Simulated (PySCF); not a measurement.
Cost against size for one kind of job: PySCF 2.14.0, PBE0-D3(BJ)/def2-SVP geometry optimisation, gas phase; work: geometry optimisation from a GFN2-xTB start. Hardware: one thread of an x86-64 server, shared host. Other jobs ran on the host; a repeat could differ by tens of per cent or more.

```tsv
species (SMILES)	atoms	electrons	basis functions	SCF cycles	gradient evaluations	wall time
[H][Ga]([H])[C]#C	6	46	75	24	4	4.8 s
[CH3][Cu][CH3] (doublet state)	9	47	89	94	4	?
[O]=[W-2](=[O])(=[S])=[S]	5	124	96	40	5	17 s
[F][Ag]1([F])<-[NH]=CC=[NH]->1 (doublet state)	11	95	135	379	40	?
N#[C-]->[Mn+2](<-[C-]#N)(<-[C-]#N)<-[C-]#N (charge -2 and sextet state)	9	79	143	90	5	2.8 min
C=CC(=C)S(=O)(=O)O	14	70	146	106	15	2.2 min
```

**Question.** Estimate the withheld figures.

**Answer.** `[CH3][Cu][CH3]`: 19 s; `[F][Ag]1([F])<-[NH]=CC=[NH]->1`: 10 min.

**Question.** With all rows, how does the wall time grow with the number of basis functions N?

**Answer.** A straight line through log(time) against log(N) has slope 5.9 between N = 75 and 146, and the rows scatter about it by a factor of about 2.2 (standard error of the fit). This is a fit to these rows, whose iteration counts differ, not the method's formal scaling.

**Question.** Which species took longest, and how many times the shortest run?

**Answer.** `[F][Ag]1([F])<-[NH]=CC=[NH]->1`, at 10 min: about 120 times the shortest (4.8 s).
